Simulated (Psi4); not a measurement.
# C4H4O2 (diketene): a chain of runs

Aim: a geometry optimisation (singlet C4H4O2, B3LYP/6-31G), then the energy (doublet [C4H4O2]+, UB3LYP/6-31G), then a structure relaxation (doublet [C4H4O2]+, UB3LYP/6-31G), then a single-point energy (singlet C4H4O2, B3LYP/6-31G) of C4H4O2. 

The calculation is run with Psi4 1.11.

### 1 Starting point

C4H4O2 has 10 atoms, charge 0, and is taken as a singlet. As SMILES, `C=C1CC(=O)O1`. Geometry: relaxed at PBE0-D4/def2-TZVP. The run starts from this shape.

Bond lengths: C1–C2 1.315 Å, C2–C3 1.499 Å, C3–C4 1.519 Å, C4–O5 1.179 Å, C2–O6 1.400 Å, C4–O6 1.385 Å, C1–H7 1.081 Å, C1–H8 1.082 Å, C3–H9 1.090 Å, C3–H10 1.090 Å. Some angles: C1–C2–C3 140.0°, C1–C2–O6 126.9°, C3–C2–O6 93.1°, C2–C3–C4 82.7°, C3–C4–O5 139.6°, C3–C4–O6 92.8°, O5–C4–O6 127.6°, C2–O6–C4 91.4°, C2–C1–H7 119.9°, C2–C1–H8 121.0°.

### 2 A geometry optimisation at B3LYP/6-31G (density fitting) (run 1)

The input, c4h4o2.xyz:

```xyz
10
C4H4O2
C     -0.423440    -1.698760     0.331040
C     -0.251690    -0.429010     0.037440
C      0.810580     0.627660     0.086270
C     -0.293510     1.489720    -0.502350
O     -0.471460     2.597690    -0.863070
O     -1.202150     0.444380    -0.505290
H      0.393710    -2.270090     0.748410
H     -1.373830    -2.186920     0.161940
H      1.143130     0.938730     1.076680
H      1.668670     0.486610    -0.571060
```

The input, job.py:

```python
import psi4

psi4.set_memory(1600000000)
psi4.set_num_threads(1)
psi4.core.set_output_file('output.dat', False)

with open('c4h4o2.xyz') as f:
    atoms = ''.join(f.readlines()[2:])
molecule = psi4.geometry('0 1\n' + atoms + 'symmetry c1')

psi4.set_options({
    'basis': '6-31G',
})

e_tot, wfn = psi4.optimize("b3lyp", return_wfn=True)
print(f'b3lyp energy: {e_tot:.10f} Eh')
molecule.save_xyz_file('final.xyz', False)
```

Launch:

```bash
$ python job.py
```

output.dat:

```text
gradient() will perform analytic gradient computation.

   => Loading Basis Set <=

    Name: 6-31G
    Role: ORBITAL
    Keyword: BASIS

         ---------------------------------------------------------
                                   SCF
                              RKS Reference
                        1 Threads,   1525 MiB Core
         ---------------------------------------------------------

  ==> Geometry <==

    Molecular point group: c1
    Full point group: C1

    Geometry (in Angstrom), charge = 0, multiplicity = 1:

       Center              X                  Y                   Z               Mass
    ------------   -----------------  -----------------  -----------------  -----------------
         C           -0.104235101147    -2.240023576714     0.581345506676    12.000000000000
         C            0.067514898853    -0.970273576714     0.287745506676    12.000000000000
         C            1.129784898853     0.086396423286     0.336575506676    12.000000000000
[... 6 lines of this table left out ...]
         H            1.987874898853    -0.054653576714    -0.320754493324     1.007825032230

  Running in c1 symmetry.

  Rotational constants: A =      0.41143  B =      0.09373  C =      0.07747 [cm^-1]
  Rotational constants: A =  12334.36697  B =   2810.10313  C =   2322.55476 [MHz]
  Nuclear repulsion =  218.715134604063962

  Charge       = 0
  Multiplicity = 1
  Electrons    = 44
  Nalpha       = 22
  Nbeta        = 22

  ==> Algorithm <==

  SCF Algorithm Type is DF.
  DIIS enabled.
  MOM disabled.
  Fractional occupation disabled.
  Guess Type is SAD.
  Energy threshold   = 1.00e-08
  Density threshold  = 1.00e-08
  Integral threshold = 1.00e-12

  ==> Primary Basis <==

  Basis Set: 6-31G
    Blend: 6-31G
    Number of shells: 38
    Number of basis functions: 62
    Number of Cartesian functions: 62
    Spherical Harmonics?: false
    Max angular momentum: 1

  ==> DFT Potential <==

   => LibXC <=

    Version 7.1.2

   => Composite Functional: B3LYP <=

    B3LYP Hyb-GGA Exchange-Correlation Functional

    Deriv               =              1
    GGA                 =           TRUE
    Meta                =          FALSE

    Exchange Hybrid     =           TRUE
    MP2 Hybrid          =          FALSE

   => Exchange Functionals <=

    0.0800   Slater exchange
    0.7200         Becke 88

   => Exact (HF) Exchange <=

    0.2000               HF

   => Correlation Functionals <=

    0.1900   Vosko, Wilk & Nusair (VWN5_RPA)
    0.8100   Lee, Yang & Parr

   => LibXC Density Thresholds  <==

    XC_HYB_GGA_XC_B3LYP:  1.00E-15

   => Molecular Quadrature <=

    Radial Scheme          =       TREUTLER
    Pruning Scheme         =           NONE
    Nuclear Scheme         =       TREUTLER

    Blocking Scheme        =         OCTREE
    BS radius alpha        =              1
    Pruning alpha          =              1
    Radial Points          =             75
    Spherical Points       =            302
    Total Points           =         211713
    Total Blocks           =           1626
    Max Points             =            256
    Max Functions          =             60
    Weights Tolerance      =       1.00E-15

   => Loading Basis Set <=

    Name: (6-31G AUX)
    Role: JKFIT
    Keyword: DF_BASIS_SCF

  ==> Integral Setup <==

  DFHelper Memory: AOs need 0.020 GiB; user supplied 0.799 GiB.
  SCF_SUBTYPE=INCORE selected. In-core MEM_DF algorithm will be used.
  Using in-core AOs.

  ==> MemDFJK: Density-Fitted J/K Matrices <==

    J tasked:                   Yes
    K tasked:                   Yes
    wK tasked:                   No
    Memory [MiB]:               818
    Algorithm:                 Core
    Schwarz Cutoff:           1E-12
    Mask sparsity (%):       1.5088
    Fitting Condition:        1E-10

   => Auxiliary Basis Set <=

  Basis Set: (6-31G AUX)
    Blend: CC-PVDZ-JKFIT
    Number of shells: 180
    Number of basis functions: 586
    Number of Cartesian functions: 586
    Spherical Harmonics?: false
    Max angular momentum: 3

  Cached 100.0% of DFT collocation blocks in 0.319 [GiB].

  Minimum eigenvalue in the overlap matrix is 3.1247212376E-03.
  Reciprocal condition number of the overlap matrix is 5.9460254557E-04.
    Using symmetric orthogonalization.

  ==> Pre-Iterations <==

  SCF Guess: Superposition of Atomic Densities via on-the-fly atomic UHF (no occupation information).

   -------------------------
    Irrep   Nso     Nmo
   -------------------------
     A         62      62
   -------------------------
    Total      62      62
   -------------------------

  ==> Iterations <==

                           Total Energy        Delta E     RMS |[F,P]|

   @DF-RKS iter SAD:  -304.85416354112806   -3.04854e+02   0.00000e+00
[... 4 lines left out ...]
   @DF-RKS iter   5:  -305.12579591500531   -3.93593e-03   5.33098e-04 DIIS/ADIIS
[... 4 lines left out ...]
   @DF-RKS iter  10:  -305.12625543577815   -1.70724e-09   1.65974e-07 DIIS
[... 33 lines left out ...]
    Final Occupation by Irrep:
[... 12 lines left out ...]
    DFT Exchange-Correlation Energy =     -32.6737039447662170
[... 18 lines left out ...]
 Dipole Y            :          3.8807783           -4.8623548           -0.9815766
[... 129 lines left out ...]
	   Step    Total Energy     Delta E     Max Force     RMS Force      Max Disp      RMS Disp   ~
[... 142 lines left out ...]
   @DF-RKS iter   1:  -305.13114983856167   -8.09019e-02   4.01403e-04 DIIS/ADIIS
[... 4 lines left out ...]
   @DF-RKS iter   6:  -305.13153855124369   -7.24051e-07   2.14841e-06 DIIS
[... 4 lines left out ...]
  Energy and wave function converged.
[... 18 lines left out ...]
    Two-Electron Energy =                 351.9024905729523880
[... 18 lines left out ...]
 Dipole X            :         -1.8951134            2.9365939            1.0414805
[... 94 lines left out ...]
	Measures of convergence in internal coordinates in au.
[... 98 lines left out ...]
   @DF-RKS iter   0:  -305.12172321437589   -3.05122e+02   6.82732e-04
[... 4 lines left out ...]
   @DF-RKS iter   5:  -305.13186866141530   -2.29949e-07   7.20151e-06 DIIS
[... 4 lines left out ...]
   @DF-RKS iter  10:  -305.13186876272357   -2.16005e-12   3.20087e-09 DIIS
[... 18 lines left out ...]
    One-Electron Energy =                -838.3285886739674879
[... 4 lines left out ...]
    Total Energy =                       -305.1318687627235704
[... 107 lines left out ...]
	                                 ==> Convergence Check <==
[... 98 lines left out ...]
                           Total Energy        Delta E     RMS |[F,P]|
[... 5 lines left out ...]
   @DF-RKS iter   4:  -305.13192914563950   -4.84508e-07   9.85918e-06 DIIS
[... 4 lines left out ...]
   @DF-RKS iter   9:  -305.13192929447530   -6.82121e-13   1.21659e-08 DIIS
[... 18 lines left out ...]
    Nuclear Repulsion Energy =            214.2300915167628261
[... 4 lines left out ...]
    VV10 Nonlocal Energy =                  0.0000000000000000
[... 60 lines left out ...]
    Weights Tolerance      =       1.00E-15
[... 126 lines left out ...]
    Weights Tolerance      =       1.00E-15
[... 24 lines left out ...]
   @DF-RKS iter   3:  -305.13193508909592   -9.45703e-06   8.29455e-06 DIIS
[... 4 lines left out ...]
   @DF-RKS iter   8:  -305.13193521509817   -3.92220e-12   6.96603e-09 DIIS
[... 18 lines left out ...]
    One-Electron Energy =                -838.3051002076184659
[... 4 lines left out ...]
    Total Energy =                       -305.1319352150981672
[... 107 lines left out ...]
	                                 ==> Convergence Check <==
[... 98 lines left out ...]
                           Total Energy        Delta E     RMS |[F,P]|
[... 5 lines left out ...]
   @DF-RKS iter   4:  -305.13192821329847   -4.60000e-08   2.28410e-06 DIIS
[... 4 lines left out ...]
   @DF-RKS iter   9:  -305.13192822307286    1.70530e-13   7.16772e-09 DIIS
[... 18 lines left out ...]
    One-Electron Energy =                -838.2882615803359840
[... 4 lines left out ...]
    Total Energy =                       -305.1319282230728618
[... 107 lines left out ...]
	                                 ==> Convergence Check <==
[... 98 lines left out ...]
                           Total Energy        Delta E     RMS |[F,P]|
[... 5 lines left out ...]
   @DF-RKS iter   4:  -305.13193579520242   -5.33491e-08   1.50110e-06 DIIS
[... 4 lines left out ...]
  Energy and wave function converged.
[... 20 lines left out ...]
    Virtual:

      23A     -0.027711    24A      0.000878    25A      0.079720
      26A      0.092082    27A      0.103237    28A      0.132278
      29A      0.164107    30A      0.191533    31A      0.217698
[... 9 lines of this table left out ...]
      59A      1.405078    60A      1.607154    61A      1.873046
      62A      1.986664

    Final Occupation by Irrep:
              A
    DOCC [    22 ]
    NA   [    22 ]
    NB   [    22 ]

  @DF-RKS Final Energy:  -305.13193579972312

   => Energetics <=

    Nuclear Repulsion Energy =            214.2154413327491227
    One-Electron Energy =                -838.2950065909593604
    Two-Electron Energy =                 351.5398822406256727
    DFT Exchange-Correlation Energy =     -32.5922527821385941
    Empirical Dispersion Energy =           0.0000000000000000
    VV10 Nonlocal Energy =                  0.0000000000000000
    Total Energy =                       -305.1319357997231236

Computation Completed

Properties will be evaluated at   0.000000,   0.000000,   0.000000 [a0]

Properties computed using the SCF density matrix

 Multipole Moments:

 ------------------------------------------------------------------------------------
     Multipole            Electronic (a.u.)      Nuclear  (a.u.)        Total (a.u.)
 ------------------------------------------------------------------------------------

 L = 1.  Multiply by 2.5417464519 to convert [e a0] to [Debye]
 Dipole X            :         -1.8593165            2.9332577            1.0739413
 Dipole Y            :          3.9149904           -4.9638383           -1.0488478
 Dipole Z            :         -1.6669855            2.2973680            0.6303824
 Magnitude           :                                                    1.6281320

 ------------------------------------------------------------------------------------

	total time  =          2 seconds =       0.03 minutes

         ------------------------------------------------------------
                                   SCF GRAD
         ------------------------------------------------------------

  ==> Geometry <==

    Molecular point group: c1
    Full point group: C1

    Geometry (in Angstrom), charge = 0, multiplicity = 1:

       Center              X                  Y                   Z               Mass
    ------------   -----------------  -----------------  -----------------  -----------------
         C           -0.096582126489    -2.281294079907     0.595136242753    12.000000000000
         C            0.074681082359    -1.003870263923     0.299260367189    12.000000000000
         C            1.132266312968     0.081564127478     0.338718936801    12.000000000000
[... 6 lines of this table left out ...]
         H            1.996667423025    -0.058498678840    -0.315829352113     1.007825032230

  Nuclear repulsion =  214.215441332749123

   => Molecular Quadrature <=

    Radial Scheme          =       TREUTLER
    Pruning Scheme         =           NONE
    Nuclear Scheme         =       TREUTLER

    Blocking Scheme        =         OCTREE
    BS radius alpha        =              1
    Pruning alpha          =              1
    Radial Points          =             75
    Spherical Points       =            302
    Total Points           =         211860
    Total Blocks           =           1638
    Max Points             =            256
    Max Functions          =             60
    Weights Tolerance      =       1.00E-15

  -Total Gradient:
     Atom            X                  Y                   Z
    ------   -----------------  -----------------  -----------------
       1        0.000010871412     0.000015068309    -0.000000740859
       2       -0.000046248632     0.000036734824    -0.000018022512
       3       -0.000001918818    -0.000011241661    -0.000020458334
[... 6 lines of this table left out ...]
      10        0.000002509948    -0.000004032599    -0.000001430297

	total time  =          1 seconds =       0.02 minutes

    			-----------------------------------------

    			 OPTKING 3.0: for geometry optimizations

    			        with contributions from

    			-----------------------------------------

	                            ===> Fragment 1 <==

	 Z (Atomic Numbers)          Masses                          Geom
	       6.000000            12.000000         -0.18251377 -4.31102102  1.12464451
	       6.000000            12.000000          0.14112679 -1.89703986  0.56552013
	       6.000000            12.000000          2.13967323  0.15413386  0.64008602
[... 6 lines of this table left out ...]
	       1.000000             1.007825          3.77315459 -0.11054648 -0.59683098

	 - Coordinate -           - BOHR/RAD -       - ANG/DEG -
	 R(1,2)           =         2.498933           1.322379
	 R(1,7)           =         2.047075           1.083265
	 R(1,8)           =         2.046624           1.083027
[... 42 lines of this table left out ...]
	 D(6,4,3,10)      =         2.033351         116.502457

	        --- Internal Coordinate Step in ANG or DEG, aJ/ANG or AJ/DEG ---
	-------------------------------------------------------------------------------
	           Coordinate      Previous         Force          Change          New
	           ----------      --------        ------          ------        ------
	               R(1,2)       1.32238        0.00004        0.00000       1.32238
	               R(1,7)       1.08327       -0.00003       -0.00001       1.08326
	               R(1,8)       1.08303        0.00002        0.00001       1.08303
[... 42 lines of this table left out ...]
	          D(6,4,3,10)     116.50246        0.00000        0.00502     116.50748
	-------------------------------------------------------------------------------

	                                 ==> Convergence Check <==

	Measures of convergence in internal coordinates in au.

	Criteria marked as inactive (o), active & met (*), and active & unmet ( ).

	----------------------------------------------------------------------------------------------
	   Step    Total Energy     Delta E     Max Force     RMS Force      Max Disp      RMS Disp
	----------------------------------------------------------------------------------------------
	  Convergence Criteria     1.00e-06 *    3.00e-04 *             o    1.20e-03 *             o
	----------------------------------------------------------------------------------------------
	     7    -305.13193580   -7.58e-06      9.20e-05 *    1.98e-05 o    3.63e-04 *    1.17e-04 o  ~
	----------------------------------------------------------------------------------------------

Next Geometry in Ang
	Fragment 1 (Ang)

	    C  -0.0965839726  -2.2813499627   0.5951606100
	    C   0.0748452709  -1.0039368772   0.2993176988
	    C   1.1323335541   0.0816277306   0.3386981531
[... 6 lines of this table left out ...]
	    H   1.9967976492  -0.0583756941  -0.3157893083

    Final optimized geometry and variables:
    Molecular point group: c1
    Full point group: C1

    Geometry (in Angstrom), charge = 0, multiplicity = 1:

    C           -0.096582126489    -2.281294079907     0.595136242753
    C            0.074681082359    -1.003870263923     0.299260367189
    C            1.132266312968     0.081564127478     0.338718936801
[... 6 lines of this table left out ...]
    H            1.996667423025    -0.058498678840    -0.315829352113

[set-up sections that repeat, and orbital energies of the middle runs, are left out above]
```

On the terminal:

```text
Some dependencies such as QCElemental have not yet finished migration to pydantic v2. If issues are encountered please downgrade pydantic or upgrade QCElemental as appropriate
	Unable to completely converge to displaced geometry.
	RMS(dx):  2.750e-06 	Max(dx):  1.020e-05 	RMS(dq):  2.702e-05
	Previous geometry is closer to target in internal coordinates, so using that one.

	Best geometry has RMS(Delta(q)) = 2.69e-05

	Unable to completely converge to displaced geometry.
	RMS(dx):  2.830e-06 	Max(dx):  9.300e-06 	RMS(dq):  2.870e-05
	Unable to completely converge to displaced geometry.
	RMS(dx):  1.005e-06 	Max(dx):  3.240e-06 	RMS(dq):  4.411e-06
	Previous geometry is closer to target in internal coordinates, so using that one.

	Best geometry has RMS(Delta(q)) = 4.24e-06

	Previous geometry is closer to target in internal coordinates, so using that one.

	Best geometry has RMS(Delta(q)) = 1.54e-06

	Energy has increased in a minimization.
	Energy ratio indicates iffy step.
	Intrafrag trust radius decreased to   0.25.
	Unable to completely converge to displaced geometry.
	RMS(dx):  2.366e-06 	Max(dx):  5.941e-06 	RMS(dq):  7.827e-06
	Previous geometry is closer to target in internal coordinates, so using that one.

	Best geometry has RMS(Delta(q)) = 7.67e-06

	Unable to completely converge to displaced geometry.
	RMS(dx):  3.881e-06 	Max(dx):  9.198e-06 	RMS(dq):  4.043e-06
	Previous geometry is closer to target in internal coordinates, so using that one.

	Best geometry has RMS(Delta(q)) = 3.24e-06

Optimizer: Optimization complete!
b3lyp energy: -305.1319357997 Eh
```

Wall time 29 s (1 thread of Intel Xeon 6975P-C (Granite Rapids), shared host); peak memory 0.6 GiB.

Step by step:

| step | energy from the first frame kept (eV) | largest force (eV/Å) |
| --- | --- | --- |
| 0 | 0.0000 | 3.0922 |
| 1 | -0.1438 | 0.8330 |
| 2 | -0.1527 | 0.2570 |
| 3 | -0.1544 | 0.0696 |
| 4 | -0.1546 | 0.0152 |
| 5 | -0.1544 | 0.0826 |
| 6 | -0.1546 | 0.0069 |

After the run. Bond lengths: C1–C2 1.322 Å, C2–C3 1.516 Å, C3–C4 1.535 Å, C4–O5 1.208 Å, C2–O6 1.457 Å, C4–O6 1.437 Å, C1–H7 1.083 Å, C1–H8 1.083 Å, C3–H9 1.093 Å, C3–H10 1.093 Å. Some angles: C1–C2–C3 140.9°, C1–C2–O6 126.6°, C3–C2–O6 92.5°, C2–C3–C4 84.6°, C3–C4–O5 139.7°, C3–C4–O6 92.5°, O5–C4–O6 127.8°, C2–O6–C4 90.4°, C2–C1–H7 120.8°, C2–C1–H8 121.1°.

### 3 The doublet cation: a single-point energy at UB3LYP/6-31G (density fitting) (run 2)

The input, c4h4o2.inp:

```
memory 1600 MB

molecule molecule1 {
  1 2
  C
  C 1 r2
  C 2 r3 1 a3
  C 3 r4 2 a4 1 d4
  O 4 r5 3 a5 2 d5
  O 4 r6 5 a6 3 d6
  H 1 r7 2 a7 6 d7
  H 1 r8 7 a8 2 d8
  H 3 r9 2 a9 1 d9
  H 3 r10 9 a10 4 d10

  r2 = 1.322379
  r3 = 1.515986
  a3 = 140.91203
  r4 = 1.535159
  a4 = 84.55643
  d4 = -179.99588
  r5 = 1.208428
  a5 = 139.66353
  d5 = -179.9818
  r6 = 1.436658
  a6 = 127.78773
  d6 = -179.96946
  r7 = 1.083265
  a7 = 120.80233
  d7 = 179.99866
  r8 = 1.083027
  a8 = 118.05103
  d8 = 179.9996
  r9 = 1.093271
  a9 = 116.37679
  d9 = -65.71774
  r10 = 1.093271
  a10 = 109.50277
  d10 = 129.34302
  symmetry c1
}

set {
  basis     6-31G
  reference uks
}

e, wfn = energy("b3lyp", return_wfn=True)
print_variables()
```

Launch:

```bash
$ psi4 -i c4h4o2.inp -o c4h4o2.out -n 1
```

c4h4o2.out, cut to the lines that bear on the results:

```text
[...]
  Running in c1 symmetry.
[...]
  Nuclear repulsion =  214.215408914895249
[...]
  Multiplicity = 2
[...]
  Nalpha       = 22
  Nbeta        = 21
[...]
    Number of basis functions: 62
[...]
   @DF-UKS iter   1:  -304.56548342003185    4.90593e-02   1.08907e-02 ADIIS/DIIS
[...]
   @DF-UKS iter  13:  -304.77378588808233   -2.38159e-08   6.39910e-07 DIIS
[...]
   @S^2 Observed:                7.606778464E-01
[...]
  @DF-UKS Final Energy:  -304.77378588808233
   => Energetics <=
    Nuclear Repulsion Energy =            214.2154089148952494
    One-Electron Energy =                -827.4648478642252485
    Two-Electron Energy =                 340.7689765257468366
    DFT Exchange-Correlation Energy =     -32.2933234644992169
    Empirical Dispersion Energy =           0.0000000000000000
    VV10 Nonlocal Energy =                  0.0000000000000000
    Total Energy =                       -304.7737858880823296
  UHF NO Occupations:
  HONO-2 :   20  A 1.9979559
  HONO-1 :   21  A 1.9972519
[...]
```

Wall time 7.2 s (1 thread of Intel Xeon 6975P-C (Granite Rapids), shared host); peak memory 0.56 GiB.

(Continued in part 2 of 2.)
